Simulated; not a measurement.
Wall time of one geometry (plane waves) for a 1-atom cell of fcc Cu, 12×12×12 k mesh, 4 x GB200 with 72 host threads. The machine ran nothing else. Each time is one whole self-consistent calculation from the program's own starting density. Runs that were refused, crashed or met a hardware fault are not listed.

```csv
level,cutoff,SCF iterations,wall time,times PBE
LDA,420 eV,6,3.4 s,0.99
PBE,420 eV,6,3.4 s,1.0
r²SCAN,500 eV,6,3.6 s,1.0
r²SCAN+rVV10,500 eV,6,3.5 s,1.0
```

Ratios come from the unrounded times. Only about 1 s of each run is spent in the calculation itself. The rest is overhead such as program start-up, so the near-equal times of this tiny cell don't show how the levels compare in cost for larger ones.

The program is a quantum-chemistry and plane-wave code.
